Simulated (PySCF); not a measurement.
Gas-phase reaction: 2 AlCH3 + Al(CH3)3 = 3 AlH3 + C5H6 (cyclopentadiene)

Computed with PySCF and rigid-rotor harmonic-oscillator thermochemistry at 1 bar. † marks an energy on the PBE0/def2-TZVP geometry and frequencies; other levels use their own. MP2 freezes the core. 6-31G* has spherical d functions here. All species are closed-shell singlets. B3LYP is the form with VWN-RPA correlation. AlCH3, AlH3: computed as isolated molecules; such fragments, hydroxides, amides, oligomers or adducts are transient or little studied in the gas. MP2 isn't extrapolated to the basis-set limit.

MP2/def2-SVP† gives ΔH°(298 K) = 169 kJ.

Q: What do B3LYP/6-31G*, B3LYP/def2-TZVP†, PBE/def2-TZVP† give?

A: B3LYP/6-31G*: 200 kJ; B3LYP/def2-TZVP†: 210 kJ; PBE/def2-TZVP†: 232 kJ. For scale, ΔH°(298 K) is 169 kJ at this level, 230 kJ at ωB97M-V/def2-TZVP†, and runs from 157 to 282 kJ over the 18 levels computed.
